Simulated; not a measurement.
A first try at vertical energies of changing the electron count of C2H5NO2, SMILES COC(=N)O, using the program through its Python package.

Input file `c2h5no2.xyz`:
```text
10

C    -1.37130   -0.43590   -0.01240
O    -0.46330    0.47800   -0.62390
C     0.78060    0.42880   -0.21590
N     1.40970   -0.30600    0.69210
O     1.58790    1.28910   -0.86950
H    -2.38910   -0.18560   -0.49500
H    -1.47970   -0.18190    1.05050
H    -1.10890   -1.41880   -0.20690
H     0.63580   -0.91150    1.14910
H     2.48130    1.19270   -0.46520
```

The script, `run_ip.py`:
```python
import dft as az

BASIS = 'def2-SVPD'
FUNCTIONAL = 'r2scan'


def single_point(molecule, charge=0, unpaired=0):
    calc = molecule.calculation().basis(gaussian=BASIS).functional(FUNCTIONAL)
    if charge:
        calc = calc.charge(charge)
    if unpaired:
        calc = calc.spin('collinear', total=unpaired)
    return calc.run(threads=1).report['free_energy']


def main() -> None:
    molecule = az.Crystal.molecule_from_extxyz('c2h5no2.xyz')

    parent = single_point(molecule, 0, 0)
    cation = single_point(molecule, 1, 1)
    print(f'E(N)   = {parent:.5f} eV')
    print(f'E(N-1) = {cation:.5f} eV  (1 unpaired)')
    print(f'vertical ionisation energy {cation - parent:.3f} eV')
    anion = single_point(molecule, -1, 1)
    print(f'E(N+1) = {anion:.5f} eV  (1 unpaired)')
    print(f'vertical electron affinity {parent - anion:.3f} eV' + ('' if anion < parent else ' (unbound in this basis)'))
    print(f'fundamental gap IP - EA = {cation + anion - 2 * parent:.3f} eV')


if __name__ == '__main__':
    main()
```

```console
$ python run_ip.py
Traceback (most recent call last):
  File "run_ip.py", line 31, in <module>
    main()
    ~~~~^^
  File "run_ip.py", line 19, in main
    parent = single_point(molecule, 0, 0)
  File "run_ip.py", line 13, in single_point
    return calc.run(threads=1).report['free_energy']
           ~~~~~~~~~~~~~~~~~~~~~~~~~~^^^^^^^^^^^^^^^
KeyError: 'free_energy'
```

What is wrong, and how is it mended?

The fault: the report has no such key (the free energy stands under free_energy_ev). Mended:

```diff
--- before
+++ after
@@ -12,3 +12,3 @@
         calc = calc.spin('collinear', total=unpaired)
-    return calc.run(threads=1).report['free_energy']
+    return calc.run(threads=1).report['free_energy_ev']
```

The mended script runs so:

Output of `python run_ip.py`:
```text
E(N)   = -7729.46717 eV
E(N-1) = -7719.84278 eV  (1 unpaired)
vertical ionisation energy 9.624 eV
E(N+1) = -7727.98861 eV  (1 unpaired)
vertical electron affinity -1.479 eV (unbound in this basis)
fundamental gap IP - EA = 11.103 eV
```

What to keep in mind:
- Total energies depend on the basis set; only differences at equal settings carry meaning.
- The geometry is a force-field or estimated start, not a minimum of this method, and the basis set is short of its limit. All parts are taken at fixed geometry, without zero-point energy. At an unrelaxed start these energies can be a whole eV from those at the minimum, and a small affinity can change sign.
- A negative electron affinity means that the anion is unbound here; its size hangs on the basis and tends to about zero as the basis grows, and so does its part in any gap built on it.
- Finished in 67 s on 1 thread of Arm Neoverse V1, with other jobs on the host, peak memory 0.47 GiB.
